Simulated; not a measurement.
bcc Nb

These are PBE (plane waves, PAW) values and carry that method's errors.

Settings: plane-wave cutoff 500 eV, 16×8×1 k mesh (along the axes of the cell as run), Fermi–Dirac smearing 0.1 eV, scalar-relativistic PAW data made under PBE.

Cell: relaxed at this level.

```
Quantity                              Value
--------------------------------  ---------
surface energy of the (210) face  2.26 J/m²
work function of the (210) face     3.92 eV
```

The slab of 20 atoms is relaxed and unreconstructed.

The computed numbers hold no vibrational or temperature effects.
